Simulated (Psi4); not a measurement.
# NO2F (SMILES O=[N+]([O-])F) at M06-2X/cc-pVTZ

What is the energy change on altering one bond length of NO2F at M06-2X/cc-pVTZ? Input form: a QCSchema input.

Program for the calculation: Psi4 1.11.

## Step 1: The structure to begin with

NO2F: 4 atoms, total charge 0, spin state singlet. As SMILES, `O=[N+]([O-])F`. Geometry: relaxed at PBE0-D4/def2-TZVP.

Bond lengths: O1–N2 1.170 Å, N2–O3 1.170 Å, N2–F4 1.442 Å. Angles: O1–N2–O3 135.6°, O1–N2–F4 112.2°, O3–N2–F4 112.2°.

## Step 2: Energy and gradient at M06-2X/cc-pVTZ

Input file input.json:

```json
{
 "schema_name": "qcschema_input",
 "schema_version": 1,
 "molecule": {
  "schema_name": "qcschema_molecule",
  "schema_version": 2,
  "symbols": ["O", "N", "O", "F"],
  "geometry": [0.35581653, 0.888039, 2.11696569, 0.15064897, -0.13568234, 0.16845019, 0.90060568, -2.01951251, -0.71219998, -1.40707118, 1.26715585, -1.5732159],
  "molecular_charge": 0,
  "molecular_multiplicity": 1,
  "fix_symmetry": "c1"
 },
 "driver": "gradient",
 "model": {
  "method": "m06-2x",
  "basis": "cc-pVTZ"
 },
 "keywords": {
  "reference": "rks",
  "puream": true,
  "e_convergence": 1e-09,
  "d_convergence": 1e-08,
  "scf_type": "pk",
  "dft_radial_points": 99,
  "dft_spherical_points": 590,
  "scf_properties": ["WIBERG_LOWDIN_INDICES", "QUADRUPOLE", "DIPOLE"]
 }
}
```

Launch:

```bash
$ psi4 --qcschema input.json -n 1 --memory 1600MB
```

stdout:

```text
[...]
  Running in c1 symmetry.
[...]
  Nuclear repulsion =  124.476506328331524
[...]
  Multiplicity = 1
[...]
  Nalpha       = 16
  Nbeta        = 16
[...]
    Number of basis functions: 120
[...]
   @RKS iter   1:  -304.71350607080069   -3.47466e-02   6.21681e-03 ADIIS/DIIS
[...]
   @RKS iter  12:  -304.89253818576282   -6.93490e-12   3.15937e-09 DIIS
[...]
    Orbital Energies [Eh]
    ---------------------
    Doubly Occupied:
       1A    -25.301425     2A    -19.746095     3A    -19.746062
       4A    -15.123470     5A     -1.507910     6A     -1.355188
       7A     -1.303678     8A     -0.823401     9A     -0.731293
      10A     -0.730688    11A     -0.688794    12A     -0.571606
      13A     -0.549877    14A     -0.488956    15A     -0.462216
      16A     -0.454540
[...]
  @RKS Final Energy:  -304.89253818576282
   => Energetics <=
    Nuclear Repulsion Energy =            124.4765063283315243
    One-Electron Energy =                -665.8721531810466558
    Two-Electron Energy =                 253.0264666382600467
    DFT Exchange-Correlation Energy =     -16.5233579713077283
    Empirical Dispersion Energy =           0.0000000000000000
    VV10 Nonlocal Energy =                  0.0000000000000000
    Total Energy =                       -304.8925381857628167
[...]
 Multipole Moments:
 ------------------------------------------------------------------------------------
     Multipole            Electronic (a.u.)      Nuclear  (a.u.)        Total (a.u.)
 ------------------------------------------------------------------------------------
 L = 1.  Multiply by 2.5417464519 to convert [e a0] to [Debye]
 Dipole X            :         -0.6140750            0.6708565            0.0567815
 Dipole Y            :          0.5530025           -0.6041481           -0.0511456
 Dipole Z            :         -0.6865790            0.7500699            0.0634909
 Magnitude           :                                                    0.0993534
 L = 2.  Multiply by 1.3450342976 to convert [e a0^2] to [Debye ang]
 Quadrupole XX       :        -40.4012779           25.4173136          -14.9839643
 Quadrupole XY       :         28.9929965          -28.1567101            0.8362864
[...]
  -Total Gradient:
     Atom            X                  Y                   Z
    ------   -----------------  -----------------  -----------------
       1        0.000310614071     0.000596639555     0.001589475636
       2        0.004977381979    -0.004488643999     0.005568198281
       3        0.000703807708    -0.001505044640    -0.000456987447
       4       -0.005995713156     0.005400567375    -0.006705045126
[...]
```

The result, in JSON:

```text
{
 "driver": "gradient",
 "model": {
  "method": "m06-2x",
  "basis": "cc-pVTZ"
 },
 "success": true,
 "return_result": [0.0003106140708747304, 0.0005966395545535241, 0.0015894756362808682, 0.0049773819786019385, -0.004488643999478861, 0.005568198281184142, 0.0007038077084347144, -0.0015050446399894613, -0.0004569874471893609, -0.005995713156067256, 0.005400567375360578, -0.006705045125832837],
 "properties": {
  "calcinfo_nbasis": 120,
  "calcinfo_nmo": 120,
  "calcinfo_nalpha": 16,
  "calcinfo_nbeta": 16,
  "calcinfo_natom": 4,
  "nuclear_repulsion_energy": 124.47650632833152,
  "return_energy": -304.8925381857628,
  "return_gradient": [0.0003106140708747304, 0.0005966395545535241, 0.0015894756362808682, 0.0049773819786019385, -0.004488643999478861, 0.005568198281184142, 0.0007038077084347144, -0.0015050446399894613, -0.0004569874471893609, -0.005995713156067256, 0.005400567375360578, -0.006705045125832837],
  "scf_one_electron_energy": -665.8721531810467,
  "scf_two_electron_energy": 253.02646663826005,
  "scf_xc_energy": -16.52335797130773,
  "scf_dipole_moment": [0.05678148217389212, -0.05114562004867196, 0.06349089618119941],
  "scf_total_energy": -304.8925381857628,
  "scf_total_gradient": [0.0003106140708747304, 0.0005966395545535241, 0.0015894756362808682, 0.0049773819786019385, -0.004488643999478861, 0.005568198281184142, 0.0007038077084347144, -0.0015050446399894613, -0.0004569874471893609, -0.005995713156067256, 0.005400567375360578, -0.006705045125832837],
  "scf_iterations": 12
 }
}
```

Wall time 46 s (1 thread of AMD EPYC 7R43 (Zen 3), shared host); peak memory 0.73 GiB.

## Step 3: The distorted shape at the same level

Input file input.json:

```json
{
  "schema_name": "qcschema_input",
  "schema_version": 1,
  "molecule": {
    "schema_name": "qcschema_molecule",
    "schema_version": 2,
    "symbols": ["O", "N", "O", "F"],
    "geometry": [0.58952085, 0.67757264, 2.37826757, 0.38435329, -0.34614869, 0.42975207, 1.13431, -2.22997887, -0.4508981, -1.40707118, 1.26715585, -1.5732159],
    "molecular_charge": 0,
    "molecular_multiplicity": 1,
    "fix_symmetry": "c1"
  },
  "driver": "gradient",
  "model": {
    "method": "m06-2x",
    "basis": "cc-pVTZ"
  },
  "keywords": {
    "puream": true,
    "e_convergence": 1e-09,
    "d_convergence": 1e-08,
    "scf_type": "pk",
    "dft_radial_points": 99,
    "dft_spherical_points": 590
  }
}
```

Launch:

```bash
$ psi4 --qcschema input.json -n 1 --memory 1600MB
```

stdout:

```text
[...]
  Running in c1 symmetry.
[...]
  Nuclear repulsion =  118.641498282429524
[...]
  Multiplicity = 1
[...]
  Nalpha       = 16
  Nbeta        = 16
[...]
    Number of basis functions: 120
[...]
   @RKS iter   1:  -304.69138862593809   -2.49806e-01   6.13834e-03 DIIS/ADIIS
[...]
   @RKS iter  12:  -304.87529823450075   -1.19940e-11   5.88928e-09 DIIS
[...]
    Orbital Energies [Eh]
    ---------------------
    Doubly Occupied:
       1A    -25.252092     2A    -19.778089     3A    -19.778053
       4A    -15.128705     5A     -1.493052     6A     -1.320190
       7A     -1.297738     8A     -0.813539     9A     -0.732870
      10A     -0.727398    11A     -0.701588    12A     -0.526438
      13A     -0.507312    14A     -0.483994    15A     -0.474308
      16A     -0.469898
[...]
  @RKS Final Energy:  -304.87529823450075
   => Energetics <=
    Nuclear Repulsion Energy =            118.6414982824295237
    One-Electron Energy =                -654.3990627781238345
    Two-Electron Energy =                 247.3696547151297693
    DFT Exchange-Correlation Energy =     -16.4873884539362336
    Empirical Dispersion Energy =           0.0000000000000000
    VV10 Nonlocal Energy =                  0.0000000000000000
    Total Energy =                       -304.8752982345007467
[...]
 Multipole Moments:
 ------------------------------------------------------------------------------------
     Multipole            Electronic (a.u.)      Nuclear  (a.u.)        Total (a.u.)
 ------------------------------------------------------------------------------------
 L = 1.  Multiply by 2.5417464519 to convert [e a0] to [Debye]
 Dipole X            :         -0.4092570            0.7536606            0.3444036
 Dipole Y            :          0.3685518           -0.6787187           -0.3101669
 Dipole Z            :         -0.4575775            0.8426521            0.3850746
 Magnitude           :                                                    0.6025776
[...]
  -Total Gradient:
     Atom            X                  Y                   Z
    ------   -----------------  -----------------  -----------------
       1        0.011399686633    -0.000113942838     0.027183529183
       2        0.008937625148    -0.008054815180     0.009995983066
       3        0.015974639633    -0.024533336871     0.003421221858
       4       -0.036299921136     0.032691256079    -0.040587272263
[...]
```

The result, in JSON:

```text
{
 "driver": "gradient",
 "model": {
  "method": "m06-2x",
  "basis": "cc-pVTZ"
 },
 "success": true,
 "return_result": [0.011399686633289947, -0.00011394283845611586, 0.02718352918252248, 0.008937625148278033, -0.008054815180465302, 0.009995983066079836, 0.015974639632880122, -0.02453333687140513, 0.003421221857886736, -0.036299921135594444, 0.03269125607912223, -0.04058727226301692],
 "properties": {
  "calcinfo_nbasis": 120,
  "calcinfo_nmo": 120,
  "calcinfo_nalpha": 16,
  "calcinfo_nbeta": 16,
  "calcinfo_natom": 4,
  "nuclear_repulsion_energy": 118.64149828242952,
  "return_energy": -304.87529823450075,
  "return_gradient": [0.011399686633289947, -0.00011394283845611586, 0.02718352918252248, 0.008937625148278033, -0.008054815180465302, 0.009995983066079836, 0.015974639632880122, -0.02453333687140513, 0.003421221857886736, -0.036299921135594444, 0.03269125607912223, -0.04058727226301692],
  "scf_one_electron_energy": -654.3990627781238,
  "scf_two_electron_energy": 247.36965471512977,
  "scf_xc_energy": -16.487388453936234,
  "scf_dipole_moment": [0.34440360722767405, -0.3101669061185991, 0.38507457602957246],
  "scf_total_energy": -304.87529823450075,
  "scf_total_gradient": [0.011399686633289947, -0.00011394283845611586, 0.02718352918252248, 0.008937625148278033, -0.008054815180465302, 0.009995983066079836, 0.015974639632880122, -0.02453333687140513, 0.003421221857886736, -0.036299921135594444, 0.03269125607912223, -0.04058727226301692],
  "scf_iterations": 12
 }
}
```

Run time: 47 s. Hardware: 1 thread of AMD EPYC 7R43 (Zen 3), shared host; peak memory 0.76 GiB.

## Step 4: What came out

Level: M06-2X/cc-pVTZ.

| quantity | value |
| --- | --- |
| first shape: total energy | -304.89254 Eh |
| first shape: dipole moment | 0.25 D |
| first shape: HOMO energy | -12.37 eV |
| first shape: LUMO energy | -1.29 eV |
| first shape: HOMO–LUMO gap | 11.08 eV |
| first shape: largest force on an atom | 0.539 eV/Å |
| distorted shape: total energy | -304.87530 Eh |
| distorted shape: dipole moment | 1.53 D |
| distorted shape: HOMO energy | -12.79 eV |
| distorted shape: LUMO energy | -1.95 eV |
| distorted shape: HOMO–LUMO gap | 10.84 eV |
| distorted shape: largest force on an atom | 3.266 eV/Å |
| energy change with the N2–F4 bond stretched from 1.442 to 1.659 Å | 0.469 eV |

In words: With the N2–F4 bond stretched from 1.442 to 1.659 Å the energy rises by 0.47 eV (10.8 kcal/mol). The first shape isn't relaxed at this level, so the change isn't measured from a minimum. The largest force (first shape) is 0.54 eV/Å: the shape isn't a stationary point for this species at this level.
